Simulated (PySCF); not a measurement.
# C₄H₉PS: magnetic properties

What do calculations give for the magnetic properties of C₄H₉PS (`C[C@@H]1CC[P@@H]1=S`)?

Programs: PySCF 2.14.0, with routines of our own; each step states its level. All values are computed. Atoms count from 0.

## 1. The system as given

15 atoms, charge 0, multiplicity 1; geometry from: GFN2-xTB.

## 2. Magnetic properties: GIAO PBE0/pcSseg-1

The job: settings as JSON, then the geometry in Å.

```
{"job": {"kind": "mag", "xc": "PBE0", "basis": "pcSseg-1", "isotopologues": 2}, "charge": 0, "multiplicity": 1}
C     -1.663955    -0.470674     0.306810
C     -0.493669    -0.272743    -0.639932
C      0.810015    -0.956708    -0.171216
C      1.447919     0.248903     0.545600
P      0.308329     1.399919    -0.362480
S     -0.550923     2.936159     0.421983
H     -1.997906    -1.506956     0.295399
H     -2.495914     0.168169     0.014310
H     -1.379245    -0.204802     1.324323
H     -0.786390    -0.507693    -1.665062
H      0.642864    -1.819483     0.472403
H      1.414433    -1.270383    -1.021490
H      2.519481     0.380983     0.408335
H      1.224805     0.269467     1.614139
H      0.995743     1.613833    -1.565034
```

With the program's defaults for keys left out, this is: GIAO PBE0/pcSseg-1 magnetisability, rotational g tensor and spin-rotation constants, non-relativistic, gas phase.

On the command line:

```
$ OMP_NUM_THREADS=1 python excited_run.py task.json out
```

This one command runs all jobs of the session in turn.

The log of the run:

```text
coarse grid: 13176 points
cycle   1  E = -896.7804430356  dE =  7.715e-01  |g| = 4.412e-01  |ddm| = 3.565e+00
cycle   2  E = -896.7380976729  dE =  4.235e-02  |g| = 5.889e-01  |ddm| = 1.643e+00
cycle   3  E = -896.8356475095  dE = -9.755e-02  |g| = 9.612e-02  |ddm| = 1.120e+00
cycle   4  E = -896.8379526005  dE = -2.305e-03  |g| = 3.672e-02  |ddm| = 1.965e-01
cycle   5  E = -896.8383122233  dE = -3.596e-04  |g| = 8.437e-03  |ddm| = 5.782e-02
cycle   6  E = -896.8383313497  dE = -1.913e-05  |g| = 2.407e-03  |ddm| = 1.341e-02
cycle   7  E = -896.8383326041  dE = -1.254e-06  |g| = 5.410e-04  |ddm| = 2.749e-03
final grid: 116856 points
cycle   8  E = -896.8772096667  dE = -2.943e-05  |g| = 8.960e-03  |ddm| = 3.253e-02
cycle   9  E = -896.8771850826  dE =  2.458e-05  |g| = 1.292e-02  |ddm| = 2.476e-02
cycle  10  E = -896.8772303990  dE = -4.532e-05  |g| = 1.393e-03  |ddm| = 1.758e-02
cycle  11  E = -896.8772309434  dE = -5.444e-07  |g| = 2.176e-04  |ddm| = 2.387e-03
cycle  12  E = -896.8772309546  dE = -1.118e-08  |g| = 6.848e-05  |ddm| = 3.950e-04
cycle  13  E = -896.8772309557  dE = -1.080e-09  |g| = 2.285e-05  |ddm| = 1.144e-04
cycle  14  E = -896.8772309558  dE = -1.478e-10  |g| = 3.385e-06  |ddm| = 3.870e-05
converged SCF energy = -896.8772309558

Magnetisability tensor (1e-30 J/T^2)
    -1364.69       31.28      -77.42
       31.28    -1415.92      -14.08
      -77.42      -14.08    -1295.14
isotropic -1358.58   principal values   -1436.33  -1399.15  -1240.26
isotropic susceptibility -81.816 1e-6 cm^3/mol

Inertial axes            a          b          c
rot. const./GHz      3.8780     1.7896     1.4174
chi total           -85.702    -81.370    -78.375
chi diamagnetic    -442.678   -769.295   -954.396
chi paramagnetic    356.975    687.926    876.021
quadrupole/D A       -7.229      4.028      3.200
g nuclear            0.6412     0.5649     0.5710
g electronic        -0.6504    -0.5784    -0.5834
g total             -0.0091    -0.0134    -0.0123

Spin-rotation constants (kHz, H = +C I.J)
atom  isotope        aa         bb         cc
  4    31P        5.056      2.949      2.565
  6     1H       -0.032     -0.137     -0.163
  7     1H       -0.225     -0.076     -0.135
  8     1H       -0.424     -0.163      0.006
  9     1H       -0.365     -0.189      0.027
 10     1H       -0.173     -0.182     -0.074
 11     1H       -0.272     -0.139     -0.057
 12     1H       -0.445      0.086     -0.164
 13     1H       -0.450     -0.207      0.066
 14     1H       -0.357     -0.077      0.046
  0    13C*       0.516      0.249      0.197
  1    13C*       0.534      0.367      0.294
  2    13C*       0.655      0.225      0.213
  3    13C*       0.452      0.357      0.281
  5    33S*       0.695      0.209      0.219
* in the singly substituted isotopologue

Isotopologues: g along a, b, c
2H    at 6,7,8,9,10,11,    -0.0072    -0.0125    -0.0112
13C   at 0                 -0.0089    -0.0135    -0.0121
```

Run time: 25 s. Hardware: 1 thread of Intel Xeon 6975P-C, shared host; peak memory 0.78 GiB.

Key values:

```csv
quantity,value
magnetisability,-1359·10⁻³⁰ J/T²
molar susceptibility,-81.8·10⁻⁶ cm³/mol
"rotational g (a, b, c)","-0.0091, -0.0134, -0.0123"
```

## 3. Magnetic properties: GIAO KT1/cc-pVDZ

The job, as its differences from that of step 2:

```diff
@@ -1,2 +1,2 @@
-{"job": {"kind": "mag", "xc": "PBE0", "basis": "pcSseg-1", "isotopologues": 2}, "charge": 0, "multiplicity": 1}
+{"job": {"kind": "mag", "xc": "KT1", "basis": "cc-pVDZ", "scf": {"conv": 1e-11, "guess": "vsap"}}, "charge": 0, "multiplicity": 1}
 C     -1.663955    -0.470674     0.306810
```

Level: GIAO KT1/cc-pVDZ magnetisability, rotational g tensor and spin-rotation constants, non-relativistic, gas phase.

The log of the run:

```text
final grid: 116856 points
cycle   1  E = -879.7720222958  dE =  2.057e+01  |g| = 7.293e+00  |ddm| = 3.949e+01
cycle   2  E = -846.7346442620  dE =  3.304e+01  |g| = 1.113e+01  |ddm| = 4.945e+01
cycle   3  E = -895.4791934198  dE = -4.874e+01  |g| = 4.103e+00  |ddm| = 3.508e+01
cycle   4  E = -901.2057241831  dE = -5.727e+00  |g| = 2.495e+00  |ddm| = 1.404e+01
cycle   5  E = -903.0225802154  dE = -1.817e+00  |g| = 9.571e-01  |ddm| = 6.426e+00
cycle   6  E = -903.2834980669  dE = -2.609e-01  |g| = 3.034e-01  |ddm| = 1.877e+00
cycle   7  E = -903.2995344263  dE = -1.604e-02  |g| = 2.143e-01  |ddm| = 8.917e-01
cycle   8  E = -903.3117763088  dE = -1.224e-02  |g| = 4.317e-02  |ddm| = 4.446e-01
cycle   9  E = -903.3122159549  dE = -4.396e-04  |g| = 2.023e-02  |ddm| = 1.052e-01
cycle  10  E = -903.3123238268  dE = -1.079e-04  |g| = 4.738e-03  |ddm| = 3.930e-02
cycle  11  E = -903.3123305075  dE = -6.681e-06  |g| = 9.721e-04  |ddm| = 9.471e-03
cycle  12  E = -903.3123307904  dE = -2.828e-07  |g| = 1.920e-04  |ddm| = 2.105e-03
cycle  13  E = -903.3123308007  dE = -1.036e-08  |g| = 5.693e-05  |ddm| = 5.953e-04
cycle  14  E = -903.3123308020  dE = -1.215e-09  |g| = 1.506e-05  |ddm| = 1.685e-04
cycle  15  E = -903.3123308020  dE = -5.912e-11  |g| = 7.921e-06  |ddm| = 4.018e-05
cycle  16  E = -903.3123308020  dE = -1.978e-11  |g| = 1.198e-06  |ddm| = 1.535e-05
cycle  17  E = -903.3123308020  dE =  1.137e-12  |g| = 3.781e-07  |ddm| = 2.987e-06
converged SCF energy = -903.3123308020

Magnetisability tensor (1e-30 J/T^2)
    -1328.37       23.19      -84.00
       23.19    -1383.99       -8.29
      -84.00       -8.29    -1262.52
isotropic -1324.96   principal values   -1400.33  -1371.53  -1203.02
isotropic susceptibility -79.791 1e-6 cm^3/mol

Inertial axes            a          b          c
rot. const./GHz      3.8780     1.7896     1.4174
chi total           -83.538    -79.320    -76.515
chi diamagnetic    -442.661   -768.335   -953.259
chi paramagnetic    359.122    689.016    876.744
quadrupole/D A       -6.060      3.595      2.465
g nuclear            0.6412     0.5649     0.5710
g electronic        -0.6543    -0.5793    -0.5838
g total             -0.0131    -0.0143    -0.0128

Spin-rotation constants (kHz, H = +C I.J)
atom  isotope        aa         bb         cc
  4    31P        4.348      2.582      2.265
  6     1H       -0.027     -0.138     -0.168
  7     1H       -0.226     -0.073     -0.138
  8     1H       -0.430     -0.166      0.012
  9     1H       -0.365     -0.188      0.036
 10     1H       -0.169     -0.184     -0.073
 11     1H       -0.271     -0.139     -0.055
 12     1H       -0.452      0.097     -0.166
 13     1H       -0.458     -0.211      0.074
 14     1H       -0.345     -0.070      0.052
  0    13C*       0.451      0.219      0.174
  1    13C*       0.476      0.336      0.275
  2    13C*       0.585      0.200      0.195
  3    13C*       0.380      0.327      0.254
  5    33S*       0.665      0.217      0.222
* in the singly substituted isotopologue
```

Run time: 32 s. Hardware: 1 thread of Intel Xeon 6975P-C, shared host; peak memory 0.56 GiB.

From this job:

```csv
quantity,value
magnetisability,-1325·10⁻³⁰ J/T²
molar susceptibility,-79.8·10⁻⁶ cm³/mol
"rotational g (a, b, c)","-0.0131, -0.0143, -0.0128"
```

## 4. Magnetic properties: common gauge origin KT2/pcSseg-0

The job, as its differences from that of step 3:

```diff
@@ -1,2 +1,2 @@
-{"job": {"kind": "mag", "xc": "KT1", "basis": "cc-pVDZ", "scf": {"conv": 1e-11, "guess": "vsap"}}, "charge": 0, "multiplicity": 1}
+{"job": {"kind": "mag", "xc": "KT2", "basis": "pcSseg-0", "gauge": [0, 0, 0]}, "charge": 0, "multiplicity": 1}
 C     -1.663955    -0.470674     0.306810
```

Method: common gauge origin KT2/pcSseg-0 magnetisability, rotational g tensor and spin-rotation constants, non-relativistic, gas phase.

The log of the run:

```text
coarse grid: 13176 points
cycle   1  E = -904.6224241564  dE =  6.107e-01  |g| = 5.060e-01  |ddm| = 4.680e+00
cycle   2  E = -904.2884010564  dE =  3.340e-01  |g| = 1.102e+00  |ddm| = 6.359e+00
cycle   3  E = -904.6852827945  dE = -3.969e-01  |g| = 2.734e-01  |ddm| = 5.436e+00
cycle   4  E = -904.7082048138  dE = -2.292e-02  |g| = 6.098e-02  |ddm| = 1.013e+00
cycle   5  E = -904.7092804682  dE = -1.076e-03  |g| = 1.669e-02  |ddm| = 1.869e-01
cycle   6  E = -904.7093693427  dE = -8.887e-05  |g| = 4.670e-03  |ddm| = 4.261e-02
cycle   7  E = -904.7093757755  dE = -6.433e-06  |g| = 9.561e-04  |ddm| = 1.018e-02
final grid: 116856 points
cycle   8  E = -904.8579701686  dE = -1.415e-06  |g| = 1.540e-02  |ddm| = 7.378e-02
cycle   9  E = -904.8578233474  dE =  1.468e-04  |g| = 2.696e-02  |ddm| = 7.427e-02
cycle  10  E = -904.8580260817  dE = -2.027e-04  |g| = 4.610e-03  |ddm| = 7.173e-02
cycle  11  E = -904.8580337755  dE = -7.694e-06  |g| = 3.997e-04  |ddm| = 1.943e-02
cycle  12  E = -904.8580338307  dE = -5.524e-08  |g| = 1.345e-04  |ddm| = 1.212e-03
cycle  13  E = -904.8580338358  dE = -5.145e-09  |g| = 2.363e-05  |ddm| = 4.485e-04
cycle  14  E = -904.8580338360  dE = -1.737e-10  |g| = 7.937e-06  |ddm| = 7.931e-05
converged SCF energy = -904.8580338360

Magnetisability tensor (1e-30 J/T^2)
    -8624.05     -652.02     -169.27
     -652.02    -4693.35      737.83
     -169.27      737.83   -10247.32
isotropic -7854.91   principal values  -10347.90  -8727.92  -4488.92
isotropic susceptibility -473.034 1e-6 cm^3/mol

Inertial axes            a          b          c
rot. const./GHz      3.8780     1.7896     1.4174
chi total          -270.495   -525.593   -623.013
chi diamagnetic    -443.710   -770.555   -955.705
chi paramagnetic    173.216    244.961    332.692
quadrupole/D A       -7.513      4.129      3.384
g nuclear            0.6412     0.5649     0.5710
g electronic        -0.3156    -0.2059    -0.2215
g total              0.3256     0.3590     0.3495

Spin-rotation constants (kHz, H = +C I.J)
atom  isotope        aa         bb         cc
  4    31P        3.640      1.861      1.779
  6     1H        0.637      0.197      0.401
  7     1H        0.690     -0.921     -0.299
  8     1H       -1.054     -0.679     -0.789
  9     1H       -0.348     -0.115     -0.280
 10     1H       -0.929      0.437      0.211
 11     1H       -0.371      0.159      0.242
 12     1H        0.878     -0.377      0.150
 13     1H       -0.499     -0.508     -0.600
 14     1H        0.542     -0.412     -0.354
  0    13C*       0.223      0.053      0.030
  1    13C*      -0.112      0.114     -0.022
  2    13C*       0.202      0.082      0.077
  3    13C*       0.102      0.057      0.090
  5    33S*       0.908      0.495      0.461
* in the singly substituted isotopologue
```

Run time: 6.6 s. Hardware: 1 thread of Intel Xeon 6975P-C, shared host; peak memory 0.49 GiB.

The run ended normally, but its values are not to be used for the molecule: a common gauge origin replaces GIAOs, so the magnetic properties depend on where the origin lies.

## 5. The levels compared

```csv
level,ξ (10⁻³⁰ J/T²),g(a),g(b),gap (eV),functions,time
GIAO PBE0/pcSseg-1,-1359,-0.0091,-0.0134,7.08,161,25 s
GIAO KT1/cc-pVDZ,-1325,-0.0131,-0.0143,5.06,137,32 s
```

## 6. Results

| quantity | value |
| --- | --- |
| magnetisability (step 2, GIAO PBE0/pcSseg-1) | -1359·10⁻³⁰ J/T² |
| molar susceptibility (step 2, GIAO PBE0/pcSseg-1) | -81.8·10⁻⁶ cm³/mol |
| rotational g (a, b, c) (step 2, GIAO PBE0/pcSseg-1) | -0.0091, -0.0134, -0.0123 |
| magnetisability over the levels | -1359 to -1325·10⁻³⁰ J/T² |
| runs | 0 failed, 1 ended on unsound input |

In words: The magnetisability spreads by 2.5 % over 2 levels of like cost. Two levels can agree by chance, so this spread shows no convergence. Vibrational averaging and real surroundings are missing from these values.
